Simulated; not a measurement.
in.yaml

```yaml
crystal:
  periodic: [false, false, false]
  atoms:
    - {symbol: N, position_ang: [0.000000, 0.000000, 0.000000]}
    - {symbol: C, position_ang: [0.000000, 0.000000, 1.339482]}
basis:
  gaussian: {orbitals: cc-pVDZ, fitting: {mean_field: def2-universal-jkfit}}
magnetization: {spin_polarized: false, initial_magnetization: 3}
correlation: {method: sc_nevpt2, electrons: valence, active_space: {window: {electrons: 3, orbitals: 4}}}
accuracy: high
```

```sh
$ dft run in.yaml --threads 1 --pin off --events-out ev --progress --plain --max-ram 2393MiB
```

Question: Roughly how long does this take on 1 thread of Arm Neoverse V1, shared host, and how much host memory?

Answer: 0.72 s wall and 0.15 GiB.

```
152 factors; integrals over basis functions are off by at most 3.0e-2 eV
mean field evaluation 1: about -2503.1063 eV, gradient 9.6e0 eV
mean field evaluation 2: about -2503.5709 eV, gradient 4.2e0 eV
mean field evaluation 4: about -2503.7315 eV, gradient 1.5e0 eV
mean field evaluation 8: about -2503.9505 eV, gradient 4.6e-1 eV
mean field evaluation 16: about -2504.0487 eV, gradient 9.4e-1 eV
mean field evaluation 32: about -2502.1355 eV, gradient 2.8e1 eV
mean field evaluation 64: about -2504.9283 eV, gradient 9.6e-2 eV
mean field evaluation 96: about -2504.4950 eV, gradient 4.7e0 eV
mean field -2504.95608217 eV, -92.0554380996 hartree, gradient 1.6e-8 eV, S^2 3.750000; 12 other end points of the search recorded, 0 dependent functions left out
reference -2504.95608217 eV, -92.0554380996 hartree; 8, 5 occupied and 20, 23 virtual orbitals, 152 factors
state -2504.95608217 eV, -92.0554380996 hartree
state -2504.95608217 eV, -92.0554380996 hartree; corrected -2509.65595199 eV, -92.2281551298 hartree
state -2504.92850084 eV, -92.0544245044 hartree
state -2504.92850084 eV, -92.0544245044 hartree; corrected -2510.56238217 eV, -92.2614658245 hartree
state -2504.92850084 eV, -92.0544245044 hartree; corrected -2510.56238217 eV, -92.2614658245 hartree
WARN: 1 active orbitals are nearly empty or full. The corrections depend on them more than the energy does, and are more stable in an active space without them
WARN: the results are in doubt because another end's mean lies 0.028 eV lower, and its corrected mean 0.906 eV higher
Total energy: -2510.56238217 eV, -92.2614658245 hartree
In doubt: another end's mean lies 0.028 eV lower, and its corrected mean 0.906 eV higher
```

The active space holds one configuration alone, so it describes no static correlation.

Natural occupations: 1.0000 1.0000 1.0000 0.0000.
